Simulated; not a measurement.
A run for the program: R-CAM-B3LYP/def2-TZVPPD on PH3 (SMILES P). Files ending in .json are basis or fitting sets from the Basis Set Exchange.

Input:
```yaml
crystal:
  periodic: [false, false, false]
  atoms:
    - {symbol: P, position_ang: [-0.32522285, -0.08998074, 4.27360715]}
    - {symbol: H, position_ang: [0.84742164, 0.27935837, 3.56648297]}
    - {symbol: H, position_ang: [-0.56262562, -1.22365779, 3.45491181]}
    - {symbol: H, position_ang: [-1.16045018, 0.75117490, 3.49496925]}
basis:
  gaussian:
    orbitals: def2-TZVPPD.json
hamiltonian:
  xc: {name: CAM-B3LYP}
scf: {lower_state_search: off}
```

Output:

```
WARN dft: RAYON_NUM_THREADS=1 ignored (pool sized by the plan → 1); use --threads N
Functional definition: CAM-B3LYP
these checks for a lower state are left out or cut short: stability, starts, cluster_reference, orbital_swaps, neighbouring_geometries, increment
integrals: 0.02 GiB planned
502 factors; their error is unknown
integrals: 0.05 GiB planned
148 factors; integrals over basis functions are off by at most 2.5e-5 eV
mean field: 0.25 GiB planned
mean field evaluation 1: about -9337.5323 eV, gradient 8.5e0 eV
mean field evaluation 2: about -9337.7236 eV, gradient 5.5e0 eV
mean field evaluation 4: about -9337.7823 eV, gradient 1.9e-1 eV
mean field evaluation 8: about -9337.7889 eV, gradient 3.4e-2 eV
mean field evaluation 16: about -9337.7889 eV, gradient 3.6e-6 eV
mean field -9337.78886682 eV, -343.1574114751 hartree, gradient 3.6e-6 eV, S^2 0.000000; 0 other end points of the search recorded, 0 dependent functions left out
reference -9337.78896263 eV, -343.1574149961 hartree; 9, 9 occupied and 90, 90 virtual orbitals, 502 factors
Total energy: -9337.78896263 eV, -343.1574149961 hartree
Checks for a lower state left out: stability, starts, cluster_reference, orbital_swaps, neighbouring_geometries, increment
```

The calculation finished and met its thresholds.

Cost: roughly 0.4 core-seconds.
